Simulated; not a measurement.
**CH₆FSi radical (built from SMILES CF.[SiH3]): search for a transition state**

Is there a first-order saddle for this hydrogen abstraction, which should form H1–Si4 and break H1–C2, and which two structures does it connect?

Computed with an electronic-structure code, Gaussian basis. Level: PBE0-D4, def2-SVP first, then def2-TZVP.

153 further runs of the same task are left out: 1 that didn't finish, 152 set aside as unsound or not needed.

**1. Starting geometry**

The guess: 9 atoms, charge 0, spin multiplicity 2.

Atoms are counted from 1 here; the program's logs count them from 0.

Bond lengths: C2–F3 1.359 Å, C2–H5 1.085 Å, C2–H6 1.087 Å, Si4–H7 1.455 Å, Si4–H8 1.453 Å, Si4–H9 1.454 Å. Angles: F3–C2–H5 109.6°, F3–C2–H6 109.6°, H5–C2–H6 114.3°, H7–Si4–H8 113.6°, H7–Si4–H9 113.3°, H8–Si4–H9 113.9°.

Geometry (Å):

```xyz
9
charge 0, multiplicity 2
H    -0.1501   -0.0462    0.1851
C    -1.2857    0.1616    0.9646
F    -1.8840    1.2714    0.4583
Si    1.3352   -0.2245   -0.9450
H    -0.9775    0.3483    1.9878
H    -1.9444   -0.6944    0.8458
H     1.7515   -1.6036   -0.7395
H     0.8475    0.0410   -2.2874
H     2.3076    0.7466   -0.4696
```

Distances that are to change: H1–Si4 1.87 Å, H1–C2 1.39 Å.

**2. Relaxing the guess with the reacting distances held**

Input file hold/in.yaml:

```yaml
crystal:
  periodic: [false, false, false]
  atoms:
    - {symbol: H, position_ang: [-0.150100, -0.046200, 0.185100]}
    - {symbol: C, position_ang: [-1.285700, 0.161600, 0.964600]}
    - {symbol: F, position_ang: [-1.884000, 1.271400, 0.458300]}
    - {symbol: Si, position_ang: [1.335200, -0.224500, -0.945000]}
    - {symbol: H, position_ang: [-0.977500, 0.348300, 1.987800]}
    - {symbol: H, position_ang: [-1.944400, -0.694400, 0.845800]}
    - {symbol: H, position_ang: [1.751500, -1.603600, -0.739500]}
    - {symbol: H, position_ang: [0.847500, 0.041000, -2.287400]}
    - {symbol: H, position_ang: [2.307600, 0.746600, -0.469600]}
basis:
  gaussian: {orbitals: def2-SVP}
magnetization: {spin_polarized: true, initial_magnetization: 1}
hamiltonian: {xc: pbe0, dispersion: d4}
relax: {f_tol: 0.04, max_steps: 150, escape_saddle: false, constraints: [{distance: [0, 3]}, {distance: [0, 1]}]}
```

The run is started by

```sh
$ dft run in.yaml --threads 4 --pin off --events-out ev --progress --plain --max-ram 9574MiB
```

After this run come: Force constants to start from; Saddle search in the small basis; Saddle search in triple zeta; Vibrations at the point found; Relaxing after a step of 0.30 Å one way along the mode; Relaxing after a step of 0.30 Å the other way along the mode.

Before running it: what results should come out? Wanted: imaginary mode; barrier from the start side; barrier from the end side; energy of the step; pairs that change; zero-point energy at the saddle.

As calculated:

| quantity | value |
| --- | --- |
| imaginary mode | 1061i cm⁻¹ |
| barrier from the start side | 83.0 kJ/mol |
| barrier from the end side | 29.9 kJ/mol |
| energy of the step | +53.1 kJ/mol |
| pairs that change | H1–Si4 formed, H1–C2 broken |
| zero-point energy at the saddle | 1.510 eV |

In words: The point has a single imaginary mode (1061i cm⁻¹), as a transition state must. The two relaxations end on the structures that were planned. At PBE0-D4/def2-TZVP the electronic barrier is 83.0 kJ/mol, about 33 kT at 298 K, and the step runs 53.1 kJ/mol uphill. The barrier is thin enough for tunnelling; the leading (Wigner) term alone is a factor of 2.1 at 298 K. A step off the saddle overshot and began above it in energy, so the link to its end is likely but not proven. The ends are the nearest minima, not always the lowest complexes.

Time and hardware: 160 of the runs behind this (inputs of 4 to 9 atoms) took 0.1 to 97 s of wall time each (median 1.1 s), on 4 threads of Arm Neoverse V2. For example: PBE0-D4/def2-SVP (5 runs, 9 atoms), 0.85 to 31 s each; PBE0-D4/def2-TZVP relaxation (4 runs, 4 to 5 atoms), 0.85 to 1.8 s each; PBE0-D4/def2-TZVP vibrational analysis (7 runs, 4 to 9 atoms), 2.7 to 54 s each; PBE0-D4/def2-TZVP (2 runs, 9 atoms), 42 to 46 s each. This isn't a like-for-like benchmark. The hosts were shared, and the program was a development build.
